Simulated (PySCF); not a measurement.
# LiAl⁻: changing the method, part 2 of 3

PySCF 2.14.0; each run moves one setting of the base script, with the edits that it forces. Earlier steps stand in the parts before.

## Step 5: Olyp (UKS)

Variant 3 changes functional: none (Hartree–Fock) → olyp; SCF type: UHF → UKS; step after the SCF: frequency → analyze.

Contents of input.py:

```python
from pyscf import gto, dft

mol = gto.M(
    atom='Li 0 0 0; Al 0 0 2.58',
    basis='cc-pvdz',
    charge=-1,
    spin=1,
    verbose=4,
)
mf = dft.UKS(mol, xc='olyp')
mf = mf.density_fit(auxbasis='def2-universal-jkfit')
mf.kernel()
mf.analyze()
print('orbital energies (hartree):', [e[max(0, n-3):n+3].round(4) for e, n in zip(mf.mo_energy, mol.nelec)])
```

Run with:

```console
> OMP_NUM_THREADS=1 python input.py
```

The program printed:

```text
[... 36 set-up lines left out, the same as in an earlier log ...]
XC functionals = olyp
    N. C. Handy and A. J. Cohen.,  Mol. Phys. 99, 403 (2001)
[... 13 set-up lines left out, the same as in an earlier log ...]
init E= -249.884206340189

[... the frontier-level lines of each cycle are left out ...]

cycle= 1 E= -249.839133925832  delta_E= 0.0451  |g|= 0.135  |ddm|= 0.844
cycle= 2 E= -249.534500183348  delta_E= 0.305  |g|= 0.285  |ddm|= 1.75
cycle= 3 E= -249.87327735913  delta_E= -0.339  |g|= 0.0788  |ddm|= 1.57
cycle= 4 E= -249.890464347418  delta_E= -0.0172  |g|= 0.0349  |ddm|= 0.367
cycle= 5 E= -249.892438006578  delta_E= -0.00197  |g|= 0.0183  |ddm|= 0.109
cycle= 6 E= -249.893202929503  delta_E= -0.000765  |g|= 0.0104  |ddm|= 0.0449
cycle= 7 E= -249.893547894628  delta_E= -0.000345  |g|= 0.00741  |ddm|= 0.0602
cycle= 8 E= -249.893819037051  delta_E= -0.000271  |g|= 0.00491  |ddm|= 0.0518
cycle= 9 E= -249.894286782029  delta_E= -0.000468  |g|= 0.00369  |ddm|= 0.165
cycle= 10 E= -249.894314590984  delta_E= -2.78e-05  |g|= 0.00237  |ddm|= 0.088
cycle= 11 E= -249.894354358102  delta_E= -3.98e-05  |g|= 0.000642  |ddm|= 0.07
cycle= 12 E= -249.894363055799  delta_E= -8.7e-06  |g|= 0.000351  |ddm|= 0.0141
cycle= 13 E= -249.894365233701  delta_E= -2.18e-06  |g|= 0.000101  |ddm|= 0.013
cycle= 14 E= -249.894365327402  delta_E= -9.37e-08  |g|= 8.54e-06  |ddm|= 0.00196
cycle= 15 E= -249.89436532715  delta_E= 2.52e-10  |g|= 6.33e-06  |ddm|= 8.27e-05
Extra cycle  E= -249.89436532638  delta_E= 7.7e-10  |g|= 2.02e-05  |ddm|= 0.00013
converged SCF energy = -249.89436532638  <S^2> = 1.0966012  2S+1 = 2.320863
**** SCF Summaries ****
Total Energy =                        -249.894365326380182
Nuclear Repulsion Energy =               7.999190397627908
One-electron Energy =                 -365.440665475999538
Two-electron Energy =                  107.547109751991457
Two-electron Coulomb Energy =          128.124303110657991
DFT Exchange-Correlation Energy =      -20.577193358666527
**** MO energy ****
                             alpha | beta                alpha | beta
MO #1   energy= -55.2332820336392  | -55.2316362612084  occ= 1 | 1
MO #2   energy= -3.78681401320483  | -3.78566593892517  occ= 1 | 1
MO #3   energy= -2.38498005586253  | -2.38407861282584  occ= 1 | 1
MO #4   energy= -2.38044108521634  | -2.37779285496033  occ= 1 | 1
MO #5   energy= -2.37937175317088  | -2.37712712962462  occ= 1 | 1
MO #6   energy= -1.69412536516339  | -1.69462282918132  occ= 1 | 1
MO #7   energy= -0.113926369722555 | -0.0844535656730449 occ= 1 | 1
MO #8   energy= 0.0372989564642743 | 0.0480863650673069 occ= 1 | 1
MO #9   energy= 0.0504089690473972 | 0.066667095613956  occ= 1 | 0
MO #10  energy= 0.0596260143638425 | 0.0821576369295786 occ= 0 | 0
MO #11  energy= 0.0907461600648619 | 0.0853596956856231 occ= 0 | 0
MO #12  energy= 0.118579172614083  | 0.118422781901653  occ= 0 | 0
MO #13  energy= 0.12159431407061   | 0.128698678910214  occ= 0 | 0
MO #14  energy= 0.130485620189575  | 0.129748886693272  occ= 0 | 0
MO #15  energy= 0.196166873248901  | 0.198298602910366  occ= 0 | 0
MO #16  energy= 0.19905832539492   | 0.205274135936476  occ= 0 | 0
MO #17  energy= 0.213824278471937  | 0.205421877093425  occ= 0 | 0
MO #18  energy= 0.270636996074772  | 0.290413402081551  occ= 0 | 0
MO #19  energy= 0.348637212892169  | 0.351730060508752  occ= 0 | 0
MO #20  energy= 0.354595272600692  | 0.357841382394517  occ= 0 | 0
MO #21  energy= 0.356210609429778  | 0.371173701497735  occ= 0 | 0
MO #22  energy= 0.359362745798207  | 0.371664984892594  occ= 0 | 0
MO #23  energy= 0.361956064057999  | 0.372059080762322  occ= 0 | 0
MO #24  energy= 0.392025506945321  | 0.401367356511292  occ= 0 | 0
MO #25  energy= 0.39767258678368   | 0.418012215942721  occ= 0 | 0
MO #26  energy= 0.407598577371927  | 0.430339192848035  occ= 0 | 0
MO #27  energy= 0.444103184595268  | 0.465858062679019  occ= 0 | 0
MO #28  energy= 0.450902527153479  | 0.467451690417527  occ= 0 | 0
MO #29  energy= 0.566832890338839  | 0.574017822799597  occ= 0 | 0
MO #30  energy= 0.576513574550638  | 0.583396127190874  occ= 0 | 0
MO #31  energy= 0.58236151641355   | 0.598731884663566  occ= 0 | 0
MO #32  energy= 0.800149838992949  | 0.813834631302992  occ= 0 | 0

To work with the spin densities directly, `use mulliken_meta_spin()` only printing them here.

 ** Mulliken spin pop alpha/beta on meta-lowdin orthogonal AOs **
 ** Mulliken Spin Density (per AO)  **
spin_pop of  0 Li 1s       -0.00014
spin_pop of  0 Li 2s       -0.41519
spin_pop of  0 Li 3s       -0.01247
spin_pop of  0 Li 2px       0.08239
spin_pop of  0 Li 2py       0.00853
spin_pop of  0 Li 2pz      -0.04976
spin_pop of  0 Li 3px       0.00252
spin_pop of  0 Li 3py       0.00026
spin_pop of  0 Li 3pz      -0.01904
spin_pop of  0 Li 3dxy     -0.00003
spin_pop of  0 Li 3dyz      0.00000
spin_pop of  0 Li 3dz^2    -0.00764
spin_pop of  0 Li 3dxz      0.00001
spin_pop of  0 Li 3dx2-y2   -0.00007
spin_pop of  1 Al 1s        0.00000
spin_pop of  1 Al 2s        0.00001
spin_pop of  1 Al 3s       -0.02249
spin_pop of  1 Al 4s       -0.01551
spin_pop of  1 Al 2px       0.00001
spin_pop of  1 Al 2py       0.00000
spin_pop of  1 Al 2pz       0.00001
spin_pop of  1 Al 3px       0.79770
spin_pop of  1 Al 3py       0.08258
spin_pop of  1 Al 3pz       0.53884
spin_pop of  1 Al 4px       0.02078
spin_pop of  1 Al 4py       0.00215
spin_pop of  1 Al 4pz       0.00337
spin_pop of  1 Al 3dxy     -0.00029
spin_pop of  1 Al 3dyz      0.00029
spin_pop of  1 Al 3dz^2     0.00098
spin_pop of  1 Al 3dxz      0.00278
spin_pop of  1 Al 3dx2-y2   -0.00057
 ** Mulliken Spin Density (per atom)  **
spin density of  0 Li =     -0.41064
spin density of  1 Al =      1.41064
 ** Mulliken pop alpha/beta on meta-lowdin orthogonal AOs **
 ** Mulliken pop       alpha | beta **
pop of  0 Li 1s        0.99968 | 0.99982
pop of  0 Li 2s        0.30928 | 0.72448
pop of  0 Li 3s        0.00023 | 0.01271
pop of  0 Li 2px       0.08239 | 0.00000
pop of  0 Li 2py       0.00853 | 0.00000
pop of  0 Li 2pz       0.00353 | 0.05329
pop of  0 Li 3px       0.00252 | 0.00000
pop of  0 Li 3py       0.00026 | 0.00000
pop of  0 Li 3pz       0.01161 | 0.03065
pop of  0 Li 3dxy      0.00004 | 0.00007
pop of  0 Li 3dyz      0.00000 | 0.00000
pop of  0 Li 3dz^2     0.00009 | 0.00773
pop of  0 Li 3dxz      0.00001 | 0.00000
pop of  0 Li 3dx2-y2    0.00007 | 0.00014
pop of  1 Al 1s        1.00000 | 1.00000
pop of  1 Al 2s        0.99993 | 0.99993
pop of  1 Al 3s        0.94164 | 0.96413
pop of  1 Al 4s        0.00517 | 0.02068
pop of  1 Al 2px       0.99996 | 0.99995
pop of  1 Al 2py       0.99994 | 0.99994
pop of  1 Al 2pz       0.99996 | 0.99995
pop of  1 Al 3px       0.79773 | 0.00003
pop of  1 Al 3py       0.08261 | 0.00004
pop of  1 Al 3pz       0.72218 | 0.18335
pop of  1 Al 4px       0.02080 | 0.00002
pop of  1 Al 4py       0.00217 | 0.00002
pop of  1 Al 4pz       0.00423 | 0.00085
pop of  1 Al 3dxy      0.00005 | 0.00034
pop of  1 Al 3dyz      0.00029 | 0.00000
pop of  1 Al 3dz^2     0.00221 | 0.00123
pop of  1 Al 3dxz      0.00278 | 0.00000
pop of  1 Al 3dx2-y2    0.00009 | 0.00065
In total             9.00000 | 8.00000
 ** Mulliken atomic charges   ( Nelec_alpha | Nelec_beta ) **
charge of  0Li =     -0.24713  (     1.41824      1.82889 )
charge of  1Al =     -0.75287  (     7.58176      6.17111 )

WARN: System has nonzero charge -1; the dipole moment is origin-dependent.
Location of origin: [0. 0. 0.]

Dipole moment(X, Y, Z, Debye): -0.00000, -0.00000, -4.53873
orbital energies (hartree): [array([-0.1139,  0.0373,  0.0504,  0.0596,  0.0907,  0.1186]), array([-1.6946, -0.0845,  0.0481,  0.0667,  0.0822,  0.0854])]
```

Run time: 4.2 s. Hardware: 1 thread of Arm Neoverse N1, shared host.

Result: E(SCF) = -249.894365 Eh, 15 cycles, ⟨S²⟩ = 1.097.

⟨S²⟩ = 1.10 against 0.75 for a pure state: the determinant is spin-contaminated. The bond length is a typed value, not an optimised one.

## Step 6: Mn15l (UKS)

Variant 4 changes functional: none (Hartree–Fock) → mn15l; SCF type: UHF → UKS; step after the SCF: frequency → analyze.

Contents of input.py:

```python
from pyscf import gto, dft

mol = gto.M(
    atom='Li 0 0 0; Al 0 0 2.58',
    basis='cc-pvdz',
    charge=-1,
    spin=1,
    verbose=4,
)
mf = dft.UKS(mol, xc='mn15l')
mf = mf.density_fit(auxbasis='def2-universal-jkfit')
mf.kernel()
mf.analyze()
print('orbital energies (hartree):', [e[max(0, n-3):n+3].round(4) for e, n in zip(mf.mo_energy, mol.nelec)])
```

Run with:

```console
> OMP_NUM_THREADS=1 python input.py
```

The program printed:

```text
[... 36 set-up lines left out, the same as in an earlier log ...]
XC functionals = mn15l
    H. S. Yu, X. He, and D. G. Truhlar.,  J. Chem. Theory Comput. 12, 1280-1293 (2016)
    H. S. Yu, X. He, and D. G. Truhlar.,  J. Chem. Theory Comput. 12, 1280-1293 (2016)
[... 11 set-up lines left out, the same as in an earlier log ...]
init E= -249.827977881239

[... the frontier-level lines of each cycle are left out ...]

cycle= 1 E= -249.810332686445  delta_E= 0.0176  |g|=  0.1  |ddm|= 0.863

cycle= 2 E= -249.530691680615  delta_E= 0.28  |g|= 0.251  |ddm|= 1.66
cycle= 3 E= -249.828303818141  delta_E= -0.298  |g|= 0.0719  |ddm|=  1.5
cycle= 4 E= -249.843224122381  delta_E= -0.0149  |g|= 0.0213  |ddm|= 0.245
cycle= 5 E= -249.844157148362  delta_E= -0.000933  |g|= 0.0175  |ddm|= 0.123
cycle= 6 E= -249.845096167665  delta_E= -0.000939  |g|= 0.00963  |ddm|= 0.0953
cycle= 7 E= -249.845455042893  delta_E= -0.000359  |g|= 0.00489  |ddm|= 0.069
cycle= 8 E= -249.845721956104  delta_E= -0.000267  |g|= 0.0048  |ddm|= 0.058
cycle= 9 E= -249.845924369458  delta_E= -0.000202  |g|= 0.00631  |ddm|= 0.0706
cycle= 10 E= -249.846197375267  delta_E= -0.000273  |g|= 0.00204  |ddm|= 0.0686
cycle= 11 E= -249.846249918959  delta_E= -5.25e-05  |g|= 0.00245  |ddm|= 0.052
cycle= 12 E= -249.846268825321  delta_E= -1.89e-05  |g|= 0.000973  |ddm|= 0.0241
cycle= 13 E= -249.84627937617  delta_E= -1.06e-05  |g|= 0.000306  |ddm|= 0.0214
cycle= 14 E= -249.846279747193  delta_E= -3.71e-07  |g|= 0.000103  |ddm|= 0.002
cycle= 15 E= -249.846279767438  delta_E= -2.02e-08  |g|= 5.92e-05  |ddm|= 0.00212
cycle= 16 E= -249.846279798775  delta_E= -3.13e-08  |g|= 1.45e-05  |ddm|= 0.00113
cycle= 17 E= -249.846279799839  delta_E= -1.06e-09  |g|= 7.63e-06  |ddm|= 0.000143
cycle= 18 E= -249.846279800296  delta_E= -4.57e-10  |g|= 6.33e-06  |ddm|= 9.15e-05
Extra cycle  E= -249.84627980066  delta_E= -3.64e-10  |g|= 7.12e-06  |ddm|= 9.26e-05
converged SCF energy = -249.84627980066  <S^2> = 1.2011973  2S+1 = 2.409313
**** SCF Summaries ****
Total Energy =                        -249.846279800659943
Nuclear Repulsion Energy =               7.999190397627908
One-electron Energy =                 -365.182501363779011
Two-electron Energy =                  107.337031165491169
Two-electron Coulomb Energy =          127.858158950054985
DFT Exchange-Correlation Energy =      -20.521127784563820
**** MO energy ****
                             alpha | beta                alpha | beta
MO #1   energy= -55.6301533614532  | -55.6269497286096  occ= 1 | 1
MO #2   energy= -3.97816847448976  | -3.97683467179274  occ= 1 | 1
MO #3   energy= -2.47577889964103  | -2.47441490752142  occ= 1 | 1
MO #4   energy= -2.4713051505882   | -2.46794226906285  occ= 1 | 1
MO #5   energy= -2.46872170498057  | -2.46605188927206  occ= 1 | 1
MO #6   energy= -1.80125767494777  | -1.80262518365538  occ= 1 | 1
MO #7   energy= -0.121838190023845 | -0.0902778161267483 occ= 1 | 1
MO #8   energy= 0.0284040982798515 | 0.0525807956102848 occ= 1 | 1
MO #9   energy= 0.045615502569053  | 0.0581688877712708 occ= 1 | 0
MO #10  energy= 0.0540485179985342 | 0.0762725058501096 occ= 0 | 0
MO #11  energy= 0.0872730590015761 | 0.0821021822106427 occ= 0 | 0
MO #12  energy= 0.104046092729561  | 0.108458338526634  occ= 0 | 0
MO #13  energy= 0.117046109461907  | 0.120582646844815  occ= 0 | 0
MO #14  energy= 0.127642855407798  | 0.122243294539747  occ= 0 | 0
MO #15  energy= 0.199393610389692  | 0.150554062697049  occ= 0 | 0
MO #16  energy= 0.212704211915009  | 0.177582103369602  occ= 0 | 0
MO #17  energy= 0.238610756102748  | 0.186591795572562  occ= 0 | 0
MO #18  energy= 0.28399848403359   | 0.282685906369092  occ= 0 | 0
MO #19  energy= 0.362836376742781  | 0.324528195162046  occ= 0 | 0
MO #20  energy= 0.363539754123172  | 0.32546849294591   occ= 0 | 0
MO #21  energy= 0.366370181792603  | 0.333871421526322  occ= 0 | 0
MO #22  energy= 0.380771093616515  | 0.348778399676279  occ= 0 | 0
MO #23  energy= 0.385177383842277  | 0.350612111007381  occ= 0 | 0
MO #24  energy= 0.400415306869833  | 0.411992095802966  occ= 0 | 0
MO #25  energy= 0.422531231769664  | 0.436993409186048  occ= 0 | 0
MO #26  energy= 0.432790995042194  | 0.454876259914203  occ= 0 | 0
MO #27  energy= 0.453256750214896  | 0.501178479567174  occ= 0 | 0
MO #28  energy= 0.458588554102869  | 0.503197915200918  occ= 0 | 0
MO #29  energy= 0.596901836312226  | 0.582842351309553  occ= 0 | 0
MO #30  energy= 0.606504537991008  | 0.587595588348464  occ= 0 | 0
MO #31  energy= 0.625205747988005  | 0.635495519337464  occ= 0 | 0
MO #32  energy= 0.890921510934104  | 0.859061924378183  occ= 0 | 0

To work with the spin densities directly, `use mulliken_meta_spin()` only printing them here.

 ** Mulliken spin pop alpha/beta on meta-lowdin orthogonal AOs **
 ** Mulliken Spin Density (per AO)  **
spin_pop of  0 Li 1s       -0.00004
spin_pop of  0 Li 2s       -0.48637
spin_pop of  0 Li 3s       -0.00870
spin_pop of  0 Li 2px       0.11542
spin_pop of  0 Li 2py       0.00172
spin_pop of  0 Li 2pz      -0.05659
spin_pop of  0 Li 3px       0.01764
spin_pop of  0 Li 3py       0.00026
spin_pop of  0 Li 3pz      -0.00873
spin_pop of  0 Li 3dxy     -0.00007
spin_pop of  0 Li 3dyz     -0.00000
spin_pop of  0 Li 3dz^2    -0.01823
spin_pop of  0 Li 3dxz      0.00002
spin_pop of  0 Li 3dx2-y2   -0.00109
spin_pop of  1 Al 1s       -0.00000
spin_pop of  1 Al 2s        0.00001
spin_pop of  1 Al 3s       -0.01937
spin_pop of  1 Al 4s       -0.02237
spin_pop of  1 Al 2px       0.00003
spin_pop of  1 Al 2py       0.00003
spin_pop of  1 Al 2pz       0.00004
spin_pop of  1 Al 3px       0.82214
spin_pop of  1 Al 3py       0.01223
spin_pop of  1 Al 3pz       0.61527
spin_pop of  1 Al 4px       0.02640
spin_pop of  1 Al 4py       0.00038
spin_pop of  1 Al 4pz       0.00337
spin_pop of  1 Al 3dxy     -0.00002
spin_pop of  1 Al 3dyz      0.00005
spin_pop of  1 Al 3dz^2     0.00315
spin_pop of  1 Al 3dxz      0.00367
spin_pop of  1 Al 3dx2-y2   -0.00027
 ** Mulliken Spin Density (per atom)  **
spin density of  0 Li =     -0.44476
spin density of  1 Al =      1.44476
 ** Mulliken pop alpha/beta on meta-lowdin orthogonal AOs **
 ** Mulliken pop       alpha | beta **
pop of  0 Li 1s        0.99988 | 0.99992
pop of  0 Li 2s        0.23927 | 0.72564
pop of  0 Li 3s        0.00006 | 0.00875
pop of  0 Li 2px       0.11542 | 0.00000
pop of  0 Li 2py       0.00172 | 0.00000
pop of  0 Li 2pz       0.00680 | 0.06340
pop of  0 Li 3px       0.01764 | 0.00000
pop of  0 Li 3py       0.00026 | 0.00000
pop of  0 Li 3pz       0.01430 | 0.02303
pop of  0 Li 3dxy      0.00000 | 0.00007
pop of  0 Li 3dyz      0.00000 | 0.00000
pop of  0 Li 3dz^2     0.00014 | 0.01838
pop of  0 Li 3dxz      0.00003 | 0.00000
pop of  0 Li 3dx2-y2    0.00006 | 0.00115
pop of  1 Al 1s        1.00000 | 1.00000
pop of  1 Al 2s        0.99996 | 0.99995
pop of  1 Al 3s        0.92815 | 0.94752
pop of  1 Al 4s        0.00685 | 0.02921
pop of  1 Al 2px       0.99997 | 0.99994
pop of  1 Al 2py       0.99995 | 0.99992
pop of  1 Al 2pz       0.99998 | 0.99994
pop of  1 Al 3px       0.82218 | 0.00004
pop of  1 Al 3py       0.01228 | 0.00004
pop of  1 Al 3pz       0.79469 | 0.17942
pop of  1 Al 4px       0.02642 | 0.00002
pop of  1 Al 4py       0.00041 | 0.00003
pop of  1 Al 4pz       0.00462 | 0.00125
pop of  1 Al 3dxy      0.00003 | 0.00005
pop of  1 Al 3dyz      0.00005 | 0.00000
pop of  1 Al 3dz^2     0.00467 | 0.00152
pop of  1 Al 3dxz      0.00367 | 0.00000
pop of  1 Al 3dx2-y2    0.00054 | 0.00080
In total             9.00000 | 8.00000
 ** Mulliken atomic charges   ( Nelec_alpha | Nelec_beta ) **
charge of  0Li =     -0.23591  (     1.39557      1.84034 )
charge of  1Al =     -0.76409  (     7.60443      6.15966 )

WARN: System has nonzero charge -1; the dipole moment is origin-dependent.
Location of origin: [0. 0. 0.]

Dipole moment(X, Y, Z, Debye): -0.00000,  0.00000, -4.88197
orbital energies (hartree): [array([-0.1218,  0.0284,  0.0456,  0.054 ,  0.0873,  0.104 ]), array([-1.8026, -0.0903,  0.0526,  0.0582,  0.0763,  0.0821])]
```

Wall time 6.9 s (1 thread of Arm Neoverse N1, shared host); peak memory 0.16 GiB.

Outcome: E(SCF) = -249.846280 Eh, ⟨S²⟩ = 1.201.

⟨S²⟩ = 1.20 against 0.75 for a pure state: the determinant is spin-contaminated. The bond length is a typed value, not an optimised one.

## Step 7: SCF alone

Variant 5 changes step after the SCF: frequency → none.

Contents of input.py:

```python
from pyscf import gto, scf

mol = gto.M(
    atom='Li 0 0 0; Al 0 0 2.58',
    basis='cc-pvdz',
    charge=-1,
    spin=1,
    verbose=4,
)
mf = scf.UHF(mol)
mf = mf.density_fit(auxbasis='def2-universal-jkfit')
mf.kernel()
mf.dip_moment()
print('orbital energies (hartree):', [e[max(0, n-3):n+3].round(4) for e, n in zip(mf.mo_energy, mol.nelec)])
```

Run with:

```console
> OMP_NUM_THREADS=1 python input.py
```

The program printed:

```text
[... 37 set-up lines left out, the same as in an earlier log ...]
init E= -249.233267512717

[... the frontier-level lines of each cycle are left out ...]

cycle= 1 E= -249.289760238294  delta_E= -0.0565  |g|= 0.0596  |ddm|= 0.808
cycle= 2 E= -249.300030306033  delta_E= -0.0103  |g|= 0.026  |ddm|= 0.292
cycle= 3 E= -249.301789620939  delta_E= -0.00176  |g|= 0.0105  |ddm|= 0.104
cycle= 4 E= -249.302478588209  delta_E= -0.000689  |g|= 0.00648  |ddm|= 0.074
cycle= 5 E= -249.302881105775  delta_E= -0.000403  |g|= 0.00791  |ddm|= 0.0369
cycle= 6 E= -249.302251109935  delta_E= 0.00063  |g|= 0.00454  |ddm|= 0.0623
cycle= 7 E= -249.30211909798  delta_E= 0.000132  |g|= 0.00196  |ddm|= 0.055
cycle= 8 E= -249.3021665572  delta_E= -4.75e-05  |g|= 0.000972  |ddm|= 0.0298
cycle= 9 E= -249.3021802101  delta_E= -1.37e-05  |g|= 0.000484  |ddm|= 0.0135
cycle= 10 E= -249.302183765935  delta_E= -3.56e-06  |g|= 0.000176  |ddm|= 0.00999
cycle= 11 E= -249.302184073626  delta_E= -3.08e-07  |g|= 7.87e-05  |ddm|= 0.00317
cycle= 12 E= -249.302184131455  delta_E= -5.78e-08  |g|= 4.58e-05  |ddm|= 0.00114
cycle= 13 E= -249.302184150819  delta_E= -1.94e-08  |g|= 2e-05  |ddm|= 0.000856
cycle= 14 E= -249.30218415374  delta_E= -2.92e-09  |g|= 7.25e-06  |ddm|= 0.000323
cycle= 15 E= -249.30218415409  delta_E= -3.5e-10  |g|= 2.93e-06  |ddm|= 6.47e-05
Extra cycle  E= -249.30218415413  delta_E= -3.97e-11  |g|= 2.13e-06  |ddm|= 1.55e-05
converged SCF energy = -249.30218415413  <S^2> = 0.7650873  2S+1 = 2.0150308

WARN: System has nonzero charge -1; the dipole moment is origin-dependent.
Location of origin: [0. 0. 0.]

Dipole moment(X, Y, Z, Debye):  0.00000, -0.00000, -6.05830
orbital energies (hartree): [array([-0.2533, -0.0367, -0.0144,  0.1477,  0.1551,  0.1756]), array([-2.2665, -0.207 , -0.0069,  0.1529,  0.1559,  0.1646])]
```

It took 1.3 s on 1 thread of Arm Neoverse N1, shared host.

This run: E(SCF) = -249.302184 Eh (no change), 15 cycles, ⟨S²⟩ = 0.765.

The bond length is a typed value, not an optimised one.

(Continued in part 3 of 3.)
